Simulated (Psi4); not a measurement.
# U-wB97M-V/6-311+G(d,p) (sweep point 4) run of [C2H2F2]+ (SMILES [CH2+][C](F)F)

Aim: the vertical ionisation energy of [C2H2F2]+ at U-wB97M-V/6-311+G** (sweep point 4), from 2 runs. 

The results are computed with Psi4 1.11.

4 further runs of the same task are left out: 4 set aside as unsound or not needed.

**1. The structure to begin with**

The species is [C2H2F2]+ (6 atoms), meant as a doublet with charge +1. As SMILES, `[CH2+][C](F)F`. The coordinates come from a GFN2-xTB relaxation. This is one conformer, not always the lowest.

Bond lengths: C1–C2 1.388 Å, C2–F3 1.276 Å, C2–F4 1.276 Å, C1–H5 1.090 Å, C1–H6 1.090 Å. Angles: C1–C2–F3 123.4°, C1–C2–F4 123.5°, F3–C2–F4 113.1°, C2–C1–H5 120.5°, C2–C1–H6 120.4°, H5–C1–H6 119.1°.

**2. A single-point energy at U-wB97M-V/6-311+G(d,p) (sweep point 4)**

The input, calc.dat:

```
memory 1.6 GB

molecule mol {
  1 2
  C     -0.58815836     1.18652124    -0.47520943
  C      0.50967803    -1.02612129     0.41005167
  F     -0.75912188    -2.88111424     1.28590194
  F      2.88969360    -1.41308050     0.43174573
  H      0.58214903     2.71572541    -1.20447364
  H     -2.63420263     1.41806938    -0.44801627
  units bohr
  symmetry c1
}

set globals {
  basis                6-311+G**
  reference            uks
  puream               true
  scf_type             pk
  dft_radial_points    50
  dft_spherical_points 194
  maxiter              150
}

energy('wb97m-v')
```

Started as:

```console
$ psi4 -n 1 calc.dat calc.out
```

calc.out:

```text
[...]
  Running in c1 symmetry.
[...]
  Nuclear repulsion =  118.497687052403251
[...]
  Multiplicity = 2
[...]
  Nalpha       = 16
  Nbeta        = 15
[...]
    Number of basis functions: 100
[...]
   @UKS iter   1:  -276.62187075069602   -6.30914e-02   4.11381e-03 DIIS/ADIIS
[...]
   @UKS iter   9:  -276.69718977340290   -4.32263e-08   5.37378e-07 DIIS
[...]
   @S^2 Observed:                7.521455050E-01
[...]
    Orbital Energies [Eh]
    ---------------------
    Alpha Occupied:
       1A    -25.256283     2A    -25.256129     3A    -10.875689
       4A    -10.704037     5A     -1.755288     6A     -1.688070
       7A     -1.230824     8A     -1.069028     9A     -1.006322
      10A     -0.963294    11A     -0.949729    12A     -0.864591
      13A     -0.854743    14A     -0.840987    15A     -0.816170
      16A     -0.688220
    Alpha Virtual:
      17A     -0.224302    18A     -0.141537    19A     -0.094913
      20A     -0.091967    21A     -0.084929    22A     -0.077568
      23A     -0.051591    24A     -0.034140    25A     -0.021940
[...]
  @UKS Final Energy:  -276.69718977340290
   => Energetics <=
    Nuclear Repulsion Energy =            118.4976870524032506
    One-Electron Energy =                -606.9554625546760462
    Two-Electron Energy =                 234.9963321460714951
    DFT Exchange-Correlation Energy =     -23.3639914450291499
    Empirical Dispersion Energy =           0.0000000000000000
    VV10 Nonlocal Energy =                  0.1282450278275998
    Total Energy =                       -276.6971897734028971
[...]
 Multipole Moments:
 ------------------------------------------------------------------------------------
     Multipole            Electronic (a.u.)      Nuclear  (a.u.)        Total (a.u.)
 ------------------------------------------------------------------------------------
 L = 1.  Multiply by 2.5417464519 to convert [e a0] to [Debye]
 Dipole X            :          1.3554713           -2.0779374           -0.7224661
 Dipole Y            :         -2.7294276            4.1870476            1.4576200
 Dipole Z            :          1.0912417           -1.6742951           -0.5830534
 Magnitude           :                                                    1.7281680
[...]
```

It took 44 s on 1 thread of Intel Xeon 6975P-C (Granite Rapids), shared host; peak memory 0.84 GiB.

**3. Singlet [C2H2F2]2+**

The input, job.dat:

```
memory 1.6 GB

molecule mol {
  2 1
  C     -0.58815836     1.18652124    -0.47520943
  C      0.50967803    -1.02612129     0.41005167
  F     -0.75912188    -2.88111424     1.28590194
  F      2.88969360    -1.41308050     0.43174573
  H      0.58214903     2.71572541    -1.20447364
  H     -2.63420263     1.41806938    -0.44801627
  units bohr
  symmetry c1
}

set basis 6-311+G**
set puream true
set scf_type pk
set dft_radial_points 50
set dft_spherical_points 194

e, wfn = energy("wb97m-v", return_wfn=True)
print_variables()
```

Started as:

```console
$ psi4 -i job.dat -o job.out -n 1
```

job.out:

```text
[...]
  Running in c1 symmetry.
[...]
  Nuclear repulsion =  118.497687052403251
[...]
  Multiplicity = 1
[...]
  Nalpha       = 15
  Nbeta        = 15
[...]
    Number of basis functions: 100
[...]
   @RKS iter   1:  -275.89600169194722    6.62778e-01   4.24493e-03 ADIIS/DIIS
[...]
   @RKS iter   9:  -275.98880513527342   -2.00566e-08   4.17266e-07 DIIS
[...]
    Orbital Energies [Eh]
    ---------------------
    Doubly Occupied:
       1A    -25.558131     2A    -25.558021     3A    -11.202193
       4A    -11.096915     5A     -2.041617     6A     -1.973245
       7A     -1.559968     8A     -1.353102     9A     -1.291806
      10A     -1.259301    11A     -1.236064    12A     -1.161538
      13A     -1.136068    14A     -1.126703    15A     -1.108960
[...]
  @RKS Final Energy:  -275.98880513527342
   => Energetics <=
    Nuclear Repulsion Energy =            118.4976870524032506
    One-Electron Energy =                -597.1342075942245629
    Two-Electron Energy =                 225.6688358130371626
    DFT Exchange-Correlation Energy =     -23.1465784399759116
    Empirical Dispersion Energy =           0.0000000000000000
    VV10 Nonlocal Energy =                  0.1254580334866375
    Total Energy =                       -275.9888051352734237
[...]
 Multipole Moments:
 ------------------------------------------------------------------------------------
     Multipole            Electronic (a.u.)      Nuclear  (a.u.)        Total (a.u.)
 ------------------------------------------------------------------------------------
 L = 1.  Multiply by 2.5417464519 to convert [e a0] to [Debye]
 Dipole X            :          0.7427618           -2.0779374           -1.3351756
 Dipole Y            :         -1.4946895            4.1870476            2.6923580
 Dipole Z            :          0.5970780           -1.6742951           -1.0772171
 Magnitude           :                                                    3.1924728
[...]
```

It took 43 s on 1 thread of Intel Xeon 6975P-C (Granite Rapids), shared host; peak memory 0.83 GiB.

**4. Results**

At U-wB97M-V/6-311+G** (sweep point 4):

```
                                             quantity          value
                      doublet [C2H2F2]+: total energy  -276.69719 Eh
doublet [C2H2F2]+: HOMO energy (highest over α and β)      -18.73 eV
 doublet [C2H2F2]+: LUMO energy (lowest over α and β)      -10.24 eV
                              doublet [C2H2F2]+: ⟨S²⟩          0.752
                     singlet [C2H2F2]2+: total energy  -275.98881 Eh
                      singlet [C2H2F2]2+: HOMO energy      -30.18 eV
                      singlet [C2H2F2]2+: LUMO energy      -19.77 eV
                    singlet [C2H2F2]2+: HOMO–LUMO gap       10.41 eV
 vertical ionisation energy (to the singlet dication)      19.276 eV
```

What this shows: The vertical ionisation energy comes to 19.28 eV (1860 kJ/mol). Only the singlet of the ionised species was computed; a triplet could lie lower.
